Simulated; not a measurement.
C$_{2}$H$_{8}$Si (`C[SiH2]C`). Charge 0, multiplicity 1.

```
atom    x (Å)    y (Å)    z (Å)
  C1   0.6476   0.2942   1.4123
 Si2   0.5173  -0.3933  -0.3239
  C3  -1.1149   0.0611  -1.1198
  H4   1.6024   0.0251   1.8699
  H5  -0.1521  -0.0961   2.0468
  H6   0.5722   1.3845   1.4061
  H7   0.6545  -1.8777  -0.2827
  H8   1.6391   0.1338  -1.1532
  H9  -1.9537  -0.3341  -0.5413
 H10  -1.1835  -0.3436  -2.1322
 H11  -1.2290   1.1462  -1.1821
```

(1) List the harmonic frequencies (cm⁻¹, unscaled) at PBE0-D4/def2-TZVP. (Best estimate.)

(2) Is this a minimum?

(3) Give the ideal-gas thermochemistry at 298.15 K and 1 bar (rigid rotor, harmonic oscillator; point group C2v, symmetry number 2).

(4) And at 400, 500, 600, 800 and 1000 K?

Answers

(1) The calculation gave: 155, 172, 207, 461, 578, 637, 661, 733, 856, 877, 888, 920, 956, 1273, 1279, 1445, 1448, 1454, 1459, 2197, 2199, 3049, 3050, 3132, 3133, 3136, 3137.

(2) Yes, all 27 modes are real.

(3) Zero-point energy 236.2 kJ/mol; H(298) − E = 253.8 kJ/mol; entropy 297.3 J/(mol·K), of which translation 160.0, rotation 94.7, vibration 42.6; G(298) − E = 165.2 kJ/mol.

(4) 
```csv
T (K),H − E (kJ/mol),S (J/mol/K),G − E (kJ/mol)
400,264.2,327.2,133.3
500,276.4,354.4,99.2
600,290.3,379.7,62.5
800,322.2,425.3,-18.1
1000,358.1,465.4,-107.2
```

Wall times of runs on this molecule (11 atoms): PBE0-D4/def2-TZVP relaxation, 10 s; PBE0-D4/def2-TZVP vibrational analysis, 87 s. They ran on 2 threads (processor not recorded). The program was a development build.
